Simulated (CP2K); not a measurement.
# NH (SMILES [NH]), step by step

Wanted: a series of 8 runs (UHF/DZVP-MOLOPT-PBE0-GTH) of HN. The setting varied is the cutoff. 

The calculation is run with CP2K 2026.2.

8 further runs of the same task are left out: 8 set aside as unsound or not needed.

## (1) The molecule

NH: 2 atoms, total charge 0, spin state triplet. SMILES: `[NH]`. Geometry: the measured bond length.

Bond lengths: N1–H2 1.036 Å.

## (2) Energy and forces at UHF/DZVP-MOLOPT-PBE0-GTH (core potential, admm exchange PBEX, admm type ADMM2) (run 1)

File molecule.xyz:

```xyz
2

N      0.000000     0.000000     0.000000
H      0.000000     0.000000     1.036210
```

File gas.inp:

```
&GLOBAL
   PROJECT gas
   RUN_TYPE ENERGY_FORCE
   PRINT_LEVEL MEDIUM
&END GLOBAL

&FORCE_EVAL
   METHOD Quickstep
   &DFT
      BASIS_SET_FILE_NAME BASIS_MOLOPT_UZH
      BASIS_SET_FILE_NAME BASIS_ADMM_UZH
      POTENTIAL_FILE_NAME POTENTIAL_UZH
      CHARGE 0
      MULTIPLICITY 3
      UNRESTRICTED_KOHN_SHAM T
      &QS
         METHOD GPW
         EPS_DEFAULT 1.0E-10
      &END QS
      &MGRID
         CUTOFF 350
         REL_CUTOFF 50
         NGRIDS 4
      &END MGRID
      &POISSON
         PERIODIC NONE
         POISSON_SOLVER MULTIPOLE
      &END POISSON
      &SCF
         SCF_GUESS ATOMIC
         EPS_SCF 1.0E-06
         MAX_SCF 40
         &OT ON
            MINIMIZER DIIS
            PRECONDITIONER FULL_ALL
         &END OT
         &OUTER_SCF
            EPS_SCF 1.0E-06
            MAX_SCF 8
         &END OUTER_SCF
      &END SCF
      &XC
         &XC_FUNCTIONAL NONE
         &END XC_FUNCTIONAL
         &HF
            FRACTION 1
            &SCREENING
               EPS_SCHWARZ 1.0E-09
               SCREEN_ON_INITIAL_P F
            &END SCREENING
            &INTERACTION_POTENTIAL
               POTENTIAL_TYPE COULOMB
            &END INTERACTION_POTENTIAL
            &MEMORY
               MAX_MEMORY 1750
            &END MEMORY
         &END HF
      &END XC
      &AUXILIARY_DENSITY_MATRIX_METHOD
         ADMM_TYPE ADMM2
         EXCH_CORRECTION_FUNC PBEX
      &END AUXILIARY_DENSITY_MATRIX_METHOD
      &PRINT
         &MOMENTS
            PERIODIC F
            REFERENCE COM
            MAX_MOMENT 1
         &END MOMENTS
         &MO_CUBES
            NLUMO 1
            NHOMO -1
            WRITE_CUBE F
         &END MO_CUBES
         &HIRSHFELD OFF
         &END HIRSHFELD
      &END PRINT
   &END DFT
   &SUBSYS
      &CELL
         ABC [angstrom] 7 7 8
         PERIODIC NONE
      &END CELL
      &TOPOLOGY
         COORD_FILE_NAME molecule.xyz
         COORD_FILE_FORMAT XYZ
         &CENTER_COORDINATES
         &END CENTER_COORDINATES
      &END TOPOLOGY
      &KIND N
         BASIS_SET ORB DZVP-MOLOPT-PBE0-GTH-q5
         BASIS_SET AUX_FIT admm-dzp-q5
         POTENTIAL GTH-PBE0-q5
      &END KIND
      &KIND H
         BASIS_SET ORB DZVP-MOLOPT-PBE0-GTH-q1
         BASIS_SET AUX_FIT admm-dzp-q1
         POTENTIAL GTH-PBE0-q1
      &END KIND
   &END SUBSYS
   &PRINT
      &FORCES ON
      &END FORCES
   &END PRINT
&END FORCE_EVAL
```

Launch:

```
$ OMP_NUM_THREADS=2 cp2k.psmp -i gas.inp > gas.out 2>&1
```

The log of the run:

```text
CP2K| version string:                                       CP2K version 2026.2
[...]
 GLOBAL| Method name                                                        CP2K
[...]
 GLOBAL| Run type                                                   ENERGY_FORCE
[...]
 DFT| Spin unrestricted (spin-polarized) Kohn-Sham calculation               UKS
 DFT| Multiplicity                                                             3
[...]
 DFT| Charge                                                                   0
[...]
 QS| Method:                                                                 GPW
[...]
 QS| Density cutoff [a.u.]:                                                175.0
[...]
 QS| Relative density cutoff [a.u.]:                                        25.0
[...]
                             - Atoms:                                          2
[...]
                             - Spherical basis functions:                     18
[...]
 Number of electrons:                                                          4
[...]
     1 OT DIIS     0.15E+00    0.9     0.12666880        -9.1765454229 -9.18E+00
[...]
     4 OT DIIS     0.15E+00    0.7     0.00000046       -10.1853741833 -8.40E-11
  *** SCF run converged in     4 steps ***
[...]
  Overlap energy of the core charge distribution:               0.00000004548351
  Self energy of the core charge distribution:                -26.23478502246575
  Core Hamiltonian energy:                                      7.32599164433006
  Hartree energy:                                              11.25222481406686
  Exchange-correlation energy:                                 -0.15560825930468
  Hartree-Fock Exchange energy:                                -2.37319740540844
  Total energy:                                               -10.18537418329845
[...]
                     Mulliken Population Analysis
 #  Atom  Element  Kind  Atomic population (alpha,beta) Net charge  Spin moment
       1     N        1         3.580403     1.524751    -0.105155     2.055652
       2     H        2         0.419597     0.475249     0.105155    -0.055652
 # Total charge and spin        4.000000     2.000000    -0.000000     2.000000
[...]
  Dipole moment [Debye]
    X=  0.6822960E-05 Y=  0.1873903E-05 Z=  0.1735365E+01  Total=      1.7353652
[...]
 HOMO - LUMO gap [eV] :   16.250237
[...]
 ENERGY| Total FORCE_EVAL ( QS ) energy [hartree]            -10.185374183311719
 FORCES| Atomic forces [hartree/bohr]
 FORCES|   Atom     x               y               z               |f|
 FORCES|      1 -5.21345705E-07 -1.29968835E-07  3.88779780E-03   3.88779784E-03
 FORCES|      2  5.21755625E-07  1.30444265E-07 -1.45663198E-03   1.45663208E-03
 FORCES| Sum     4.09919849E-10  4.75429348E-10  2.43116582E-03
 FORCES| Total atomic force                                       2.43116582E-03
[...]
```

It took 35 s on 2 threads of Intel Xeon Platinum 8488C (Sapphire Rapids), shared host; peak memory 0.71 GiB.

## (3) The distorted shape: energy and forces at UHF/DZVP-MOLOPT-PBE0-GTH (core potential, admm exchange PBEX, admm type ADMM2) (run 2)

File molecule.xyz:

```xyz
2

N      0.000000     0.000000    -0.207290
H      0.000000     0.000000     1.036210
```

File gas.inp:

```
&GLOBAL
    PROJECT gas
    RUN_TYPE ENERGY_FORCE
    PRINT_LEVEL MEDIUM
&END

&FORCE_EVAL
    METHOD QS
    &DFT
        BASIS_SET_FILE_NAME BASIS_MOLOPT_UZH
        BASIS_SET_FILE_NAME BASIS_ADMM_UZH
        POTENTIAL_FILE_NAME POTENTIAL_UZH
        MULTIPLICITY 3
        UKS T
        &QS
            METHOD GPW
            EPS_DEFAULT 1.0E-10
        &END
        &MGRID
            CUTOFF 350
            REL_CUTOFF 50
            NGRIDS 4
        &END
        &POISSON
            PERIODIC NONE
            POISSON_SOLVER MULTIPOLE
        &END
        &SCF
            SCF_GUESS ATOMIC
            EPS_SCF 1.0E-06
            MAX_SCF 40
            &OT
                MINIMIZER DIIS
                PRECONDITIONER FULL_ALL
            &END
            &OUTER_SCF
                EPS_SCF 1.0E-06
                MAX_SCF 8
            &END
        &END
        &XC
            &XC_FUNCTIONAL NONE
            &END
            &HF
                FRACTION 1
                &SCREENING
                    EPS_SCHWARZ 1.0E-09
                &END
                &MEMORY
                    MAX_MEMORY 1750
                &END
            &END
        &END
        &AUXILIARY_DENSITY_MATRIX_METHOD
            ADMM_TYPE ADMM2
            EXCH_CORRECTION_FUNC PBEX
        &END
        &PRINT
            &MOMENTS
                PERIODIC F
                REFERENCE COM
                MAX_MOMENT 1
            &END
            &MO_CUBES
                NLUMO 1
                NHOMO -1
                WRITE_CUBE F
            &END
            &HIRSHFELD OFF
            &END
        &END
    &END
    &SUBSYS
        &CELL
            ABC 7 7 8.2
            PERIODIC NONE
        &END
        &TOPOLOGY
            COORD_FILE_NAME molecule.xyz
            COORD_FILE_FORMAT XYZ
            &CENTER_COORDINATES
            &END
        &END
        &KIND N
            BASIS_SET ORB DZVP-MOLOPT-PBE0-GTH-q5
            BASIS_SET AUX_FIT admm-dzp-q5
            POTENTIAL GTH-PBE0-q5
        &END
        &KIND H
            BASIS_SET ORB DZVP-MOLOPT-PBE0-GTH-q1
            BASIS_SET AUX_FIT admm-dzp-q1
            POTENTIAL GTH-PBE0-q1
        &END
    &END
    &PRINT
        &FORCES ON
        &END
    &END
&END
```

Launch:

```
$ OMP_NUM_THREADS=2 cp2k.psmp -i gas.inp -o gas.out
```

The log of the run (excerpt; [...] marks lines left out):

```text
CP2K| version string:                                       CP2K version 2026.2
[...]
 GLOBAL| Method name                                                        CP2K
[...]
 GLOBAL| Run type                                                   ENERGY_FORCE
[...]
 DFT| Spin unrestricted (spin-polarized) Kohn-Sham calculation               UKS
 DFT| Multiplicity                                                             3
[...]
 DFT| Charge                                                                   0
[...]
 QS| Method:                                                                 GPW
[...]
 QS| Density cutoff [a.u.]:                                                175.0
[...]
 QS| Relative density cutoff [a.u.]:                                        25.0
[...]
                             - Atoms:                                          2
[...]
                             - Spherical basis functions:                     18
[...]
 Number of electrons:                                                          4
[...]
     1 OT DIIS     0.15E+00    0.9     0.10421649        -9.6330345306 -9.63E+00
[...]
    29 OT DIIS     0.15E+00    0.7     0.00000084       -10.1630199074 -2.19E-10
  *** SCF run converged in    29 steps ***
[...]
  Overlap energy of the core charge distribution:               0.00000000002963
  Self energy of the core charge distribution:                -26.23478502246575
  Core Hamiltonian energy:                                      7.11083563405281
  Hartree energy:                                              11.41559944964123
  Exchange-correlation energy:                                 -0.15168127138017
  Hartree-Fock Exchange energy:                                -2.30298869724492
  Total energy:                                               -10.16301990736716
[...]
                     Mulliken Population Analysis
 #  Atom  Element  Kind  Atomic population (alpha,beta) Net charge  Spin moment
       1     N        1         3.653177     1.524863    -0.178040     2.128314
       2     H        2         0.346823     0.475137     0.178040    -0.128314
 # Total charge and spin        4.000000     2.000000    -0.000000     2.000000
[...]
  Dipole moment [Debye]
    X=  0.9704524E-05 Y=  0.7476713E-05 Z=  0.1738506E+01  Total=      1.7385057
[...]
 HOMO - LUMO gap [eV] :   15.697455
[...]
 ENERGY| Total FORCE_EVAL ( QS ) energy [hartree]            -10.163019907421706
[...]
```

It took 23 s on 2 threads of Intel Xeon Platinum 8488C (Sapphire Rapids), shared host; peak memory 0.71 GiB.

Run 3 isn't shown in full; the table further down has it.

[end of part 1 of 2]
